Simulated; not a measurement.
```xyz
7

S    -1.306   -0.845   -2.195
C    -0.334   -0.228   -1.090
O    -0.565   -0.340    0.239
C     0.320    0.219    1.096
S     0.154    0.153    2.682
H     0.580    0.325   -1.319
H     1.151    0.715    0.588
```

The species carries charge 0 and has multiplicity 1.

Problem. List the PBE/def2-TZVPP orbital energies in eV (the Gaussian-basis code of the program). (Best estimate.)

Solution. The calculation gave: Occupied: -2395.98, -2395.98, -513.34, -272.62, -272.62, -208.94, -208.94, -155.06, -155.06, -155.06, -155.06, -154.82, -154.82, -29.05, -21.19, -19.57, -16.60, -15.72, -13.50, -12.23, -11.40, -9.99, -9.52, -8.55, -7.19, -6.42, -5.91. Lowest empty: -3.77, -2.80, 0.14, 0.95, 1.35, 1.85, 2.25, 2.56.
